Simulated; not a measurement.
We consider chalcopyrite CdSnP2, described by r²SCAN (plane waves, PAW).

Numerical settings: plane-wave cutoff 560 eV, 8×8×8 k mesh, Fermi–Dirac smearing 0.01 eV, scalar-relativistic PAW data made under PBE.

Shape and atoms are relaxed at each volume.

Pressure at four volumes; x = ln(V/25.519 Å³). One pressure is withheld.

```csv
V (Å³/atom),x,P (GPa)
24.498,-0.0408,?
25.008,-0.0202,1.38
25.519,0.0000,0.00
26.539,0.0392,-2.33
```

**Question.** Pass a parabola P(x) through the three rows shown, estimate the bulk modulus and its pressure derivative near zero pressure, and predict the withheld pressure.

**Answer.** Slopes between the rows: (0.00 − (1.38))/(0.0000 − (-0.0202)) = -68.32 and (-2.33 − (0.00))/(0.0392 − (0.0000)) = -59.44 GPa. Their difference over the span 0.0594 is c = 8.88/0.0594 = 149.5 GPa, so P(x) = 1.38 + (-68.32)(x − (-0.0202)) + 149.5 (x − (-0.0202))(x − (0.0000)). At the middle row B = −dP/dx = −[-68.32 + 149.5 × 0.0202] = 65.3 GPa, and B′ = dB/dP = 2c/B = 4.6. At x = -0.0408 the parabola gives 2.91 GPa; the run gives 2.91 GPa. The Birch–Murnaghan fit to the energies at all volumes has B0 = 64.9 GPa and B′ = 4.6.

Note: the relaxation could not lower the start's symmetry, so the cell can be a saddle point above a distorted one.

Spin–orbit coupling is not included.
